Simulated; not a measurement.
Input file for the program: R-PBE/def2-TZVPPD on NH3 (SMILES N) with ghost functions, monomers drawn apart or pushed together. Files ending in .json are basis or fitting sets from the Basis Set Exchange.

Input:
```yaml
crystal:
  periodic: [false, false, false]
  atoms:
    - {symbol: N, position_ang: [-0.09383993, -0.07481457, 0.31169613]}
    - {symbol: H, position_ang: [-0.30930572, 0.89874724, 0.49350779]}
    - {symbol: H, position_ang: [0.52874894, -0.11157917, -0.48725244]}
    - {symbol: H, position_ang: [-0.96141658, -0.52830540, 0.04871559]}
basis:
  gaussian:
    orbitals: def2-TZVPPD.json
    ghost_atoms:
      - {symbol: Si, position_ang: [0.37750861, -1.09965256, 3.66119462]}
      - {symbol: Cl, position_ang: [-1.37715809, 0.00204343, 3.82241871]}
      - {symbol: H, position_ang: [0.65982945, -1.57449252, 5.03570838]}
      - {symbol: H, position_ang: [1.48152467, -0.23370615, 3.21842511]}
      - {symbol: H, position_ang: [0.16588770, -2.26433952, 2.78736029]}
hamiltonian:
  xc: {name: PBE}
scf: {lower_state_search: off}
```

It printed:

```
Functional definition: PBE
[...]
these checks for a lower state are left out or cut short: stability, starts, cluster_reference, orbital_swaps, neighbouring_geometries, increment
integrals: 0.16 GiB planned
1137 factors; their error is unknown
mean field: 1.02 GiB planned
mean field evaluation 1: about -1529.6060 eV, gradient 6.7e1 eV
mean field evaluation 2: about -1500.8845 eV, gradient 1.2e2 eV
mean field evaluation 4: about -1537.7911 eV, gradient 1.9e0 eV
mean field evaluation 8: about -1537.7914 eV, gradient 2.8e-2 eV
mean field -1537.79137685 eV, -56.5127907468 hartree, gradient 7.1e-6 eV, S^2 0.000000; 0 other end points of the search recorded, 0 dependent functions left out
reference -1537.79141669 eV, -56.5127922110 hartree; 5, 5 occupied and 233, 233 virtual orbitals, 1137 factors
Total energy: -1537.79141669 eV, -56.5127922110 hartree
Checks for a lower state left out: stability, starts, cluster_reference, orbital_swaps, neighbouring_geometries, increment
```

The calculation finished and met its thresholds.

Cost: roughly 2.5 core-seconds.
